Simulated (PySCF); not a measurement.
# AlH5O (Al(H2O)H3) at 6 levels

We compute a comparison of 6 runs (B2PLYP/STO-3G, B3LYP/STO-3G, M06-2X/STO-3G, PBE/STO-3G, PBE0/STO-3G, CCSDTQ/STO-3G) of AlH5O (Al(H2O)H3). 

The results are computed with PySCF 2.14.0.

1 further run of the same task is left out (set aside as unsound or not needed).

### Step 1. Starting point

The species is AlH5O (7 atoms), meant as a singlet with charge 0. SMILES: `[H][Al]([H])([H])<-[OH2]`. The Al1–O2 distance was set to 5.294 Å, away from the relaxed value. At this shape a bond of the SMILES string is far longer than usual.

Bond lengths: O2–H3 0.965 Å, O2–H4 0.964 Å, Al1–H5 1.572 Å, Al1–H6 1.570 Å, Al1–H7 1.574 Å. Angles: H3–O2–H4 111.4°, H5–Al1–H6 117.6°, H5–Al1–H7 120.1°, H6–Al1–H7 117.8°.

### Step 2. The energy at B2PLYP/STO-3G (run 1)

The input, calc.py:

```python
from pyscf import gto, dft, mp

mol = gto.M(
    atom='''
Al     0.151767    -0.245864    -4.274665
O     -0.024940     0.038110     1.009060
H     -0.734700    -0.319470     1.555830
H      0.587960     0.568180     1.531290
H      1.720797    -0.222664    -4.375055
H     -0.622143     1.063226    -4.666195
H     -0.624353    -1.611734    -4.366925
''',
    basis='sto-3g',
    verbose=4,
    max_memory=1860,
)

calc0 = dft.RKS(mol)
calc0.xc = '0.53*HF + 0.47*B88, 0.73*LYP'
calc0.grids.level = 5
calc0.conv_tol = 1e-10
calc0.kernel()
if not calc0.converged:
    calc0 = calc0.newton().run(calc0.mo_coeff, calc0.mo_occ)

pt = mp.MP2(calc0, frozen=6).run()
etot = calc0.e_tot + 0.27 * pt.e_corr
print('PT2 part  %.8f' % (0.27 * pt.e_corr))
print('Final energy', etot)
```

Launch:

```
$ OMP_NUM_THREADS=1 python calc.py
```

Standard output:

```text
PySCF version 2.14.0

[... 71 lines left out ...]
converged SCF energy = -316.297007826659
[... 1 line left out ...]
******** <class 'pyscf.mp.mp2.RMP2'> ********
nocc = 7, nmo = 13
frozen orbitals 6
E(RMP2) = -316.38726633129  E_corr = -0.0902585046304765
E(SCS-RMP2) = -316.402692701643  E_corr = -0.105684874983499
E_corr(same-spin) = -0.00302922758431511
E_corr(oppo-spin) = -0.0872292770461614
PT2 part  -0.02436980
Final energy -316.3213776229094
```

Run time: 2.8 s. Hardware: 1 thread of Arm Neoverse V1, shared host; peak memory 0.2 GiB.

### Step 3. A single-point energy at B3LYP/STO-3G (run 2)

The input, run.py:

```python
from pyscf import gto, dft

system = gto.Mole()
system.atom = '''
Al   0.151767  -0.245864  -4.274665
O   -0.024940   0.038110   1.009060
H   -0.734700  -0.319470   1.555830
H    0.587960   0.568180   1.531290
H    1.720797  -0.222664  -4.375055
H   -0.622143   1.063226  -4.666195
H   -0.624353  -1.611734  -4.366925
'''
system.max_memory = 1860
system.basis = 'sto-3g'
system.verbose = 3
system.build()

calc0 = dft.RKS(system)
calc0.xc = 'b3lyp'
calc0.grids.level = 5
calc0.conv_tol = 1e-10
calc0.kernel()
if not calc0.converged:
    calc0 = calc0.newton().run(calc0.mo_coeff, calc0.mo_occ)

energy = calc0.e_tot
print('Final energy', energy)
```

Launch:

```
$ OMP_NUM_THREADS=1 python run.py
```

Standard output:

```text
converged SCF energy = -316.579551317231
Final energy -316.5795513172309
```

Wall time 2.9 s (1 thread of Arm Neoverse V1, shared host); peak memory 0.2 GiB.

Runs 3 to 5 aren't shown in full; the table further down has their settings and results.

### Step 4. The energy at CCSDTQ/STO-3G (run 6)

The input, run.py:

```python
from pyscf import gto, scf, cc

mol = gto.M(
    atom='''
Al       0.151767      -0.245864      -4.274665
O       -0.024940       0.038110       1.009060
H       -0.734700      -0.319470       1.555830
H        0.587960       0.568180       1.531290
H        1.720797      -0.222664      -4.375055
H       -0.622143       1.063226      -4.666195
H       -0.624353      -1.611734      -4.366925
''',
    max_memory=1860,
    spin=0,
    verbose=3,
    basis='sto-3g',
)

mf = scf.RHF(mol)
mf.conv_tol = 1e-10
mf.kernel()
if not mf.converged:
    mf = mf.newton().run(mf.mo_coeff, mf.mo_occ)

mycc = cc.CCSDTQ(mf, frozen=6)
mycc.kernel()
e_final = mycc.e_tot
print('E = %.10f Eh' % e_final)
```

Launch:

```
$ OMP_NUM_THREADS=1 python run.py
```

Standard output:

```text
converged SCF energy = -315.672298436535
_make_eris_incore_RCCSDTQ
RCCSDTQ converged
E(RCCSDTQ) = -315.7754218052494   E_corr = -0.1031233687142036
E_corr(same-spin) = -0.00217967525803057
E_corr(oppo-spin) = -0.100943693456173
E = -315.7754218052 Eh
```

Run time: 18 s. Hardware: 1 thread of Arm Neoverse V1, shared host; peak memory 0.16 GiB.

### Step 5. All runs side by side

| run | level | frozen core orbitals | integration grid | energy (Eh) | dipole moment (D) of the reference | HOMO energy (eV) | LUMO energy (eV) | wall time |
| --- | --- | --- | --- | --- | --- | --- | --- | --- |
| 1 | B2PLYP/STO-3G | 6 | 5 | -316.321378 | 2.71 | -6.78 | 5.51 | 2.8 s |
| 2 | B3LYP/STO-3G | – | 5 | -316.579551 | 2.62 | -3.96 | 3.52 | 2.9 s |
| 3 | M06-2X/STO-3G | – | 5 | -316.569538 | 2.67 | -6.50 | 4.77 | 4.2 s |
| 4 | PBE/STO-3G | – | 5 | -316.316553 | 2.55 | -1.82 | 2.70 | 3.3 s |
| 5 | PBE0/STO-3G | – | 5 | -316.377752 | 2.63 | -4.30 | 3.92 | 2.7 s |
| 6 | CCSDTQ/STO-3G | 6 | – | -315.775422 | 2.82 | -8.94 | 8.41 | 18 s |

### Step 6. Outcome

| quantity | value |
| --- | --- |
| run 6: total energy | -315.77542 Eh |
| run 6: dipole moment (Hartree–Fock density) | 2.82 D |
| run 6: HOMO energy (Hartree–Fock orbitals) | -8.94 eV |
| run 6: LUMO energy (Hartree–Fock orbitals) | 8.41 eV |
| run 6: HOMO–LUMO gap (Hartree–Fock orbitals) | 17.35 eV |
| run 6: correlation energy (6 core orbitals frozen) | -103.1 mEh |
| run 6: T1 diagnostic | 0.006 |

Over runs 1, 2, 3, 4, 5 the dipole moment (its size) runs from 2.55 D (PBE/STO-3G) to 2.71 D (B2PLYP/STO-3G). A double hybrid's value is that of its SCF part. Over runs 1, 2, 3, 4, 5 the HOMO–LUMO gap runs from 4.52 eV (PBE/STO-3G) to 12.28 eV (B2PLYP/STO-3G). Totals of different functionals can't be ranked against each other. In runs 1, 2, 3, 4, 5, 6 the basis is minimal, so the values are rough. All runs together took 34 s, the longest 18 s.
